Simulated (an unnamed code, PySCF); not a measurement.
This PySCF input computes a CAM-B3LYP/def2-TZVPD energy:

```python
from pyscf import gto, scf, dft

mol = gto.M(
    atom='''
    C    -0.04566875   -0.39730660    0.75842068
    N    -0.06068296    0.82151507    0.08928388
    C    -0.09709549   -0.43786549   -0.70192434
    H     0.80979662    1.34633935    0.06235923
    H    -1.03269690   -0.61561274   -1.21833865
    H     0.71084104   -0.74816657    1.44822405
    H     0.79342538   -0.72213289   -1.25620991
    ''',
    basis='def2-tzvpd',
    charge=0,
    spin=1,
    verbose=4,
)

mf = dft.UKS(mol, xc='camb3lyp').density_fit(auxbasis='def2-universal-jkfit')
mf.grids.level = 3
mf.conv_tol = 1e-9
mf.max_cycle = 100
mf.max_memory = 1500
mf.kernel()
if not mf.converged:
    mf = mf.newton()
    mf.kernel(mf.make_rdm1())
for _ in range(2):
    mo, _, stable, _ = mf.stability(return_status=True)
    if stable:
        break
    mf.kernel(mf.make_rdm1(mo, mf.mo_occ))
mf.analyze()
```

Q: Write an input for the same energy in the unnamed code and say what it gives.

A: 
Unnamed-code input:
```yaml
crystal:
  periodic: [false, false, false]
  atoms:
    - {symbol: C, position_ang: [-0.04566875, -0.39730660, 0.75842068]}
    - {symbol: N, position_ang: [-0.06068296, 0.82151507, 0.08928388]}
    - {symbol: C, position_ang: [-0.09709549, -0.43786549, -0.70192434]}
    - {symbol: H, position_ang: [0.80979662, 1.34633935, 0.06235923]}
    - {symbol: H, position_ang: [-1.03269690, -0.61561274, -1.21833865]}
    - {symbol: H, position_ang: [0.71084104, -0.74816657, 1.44822405]}
    - {symbol: H, position_ang: [0.79342538, -0.72213289, -1.25620991]}
basis:
  gaussian:
    orbitals: def2-TZVPD
hamiltonian:
  xc: {name: CAM-B3LYP}
magnetization: {spin_polarized: true, initial_magnetization: 1}
output: {forces: true}
```
It gives -133.22894 Eh, and PySCF -133.22901 Eh, a difference of 0.07 mEh, from the treatment of integrals and grids.

It need not be the lowest isomer of its formula.
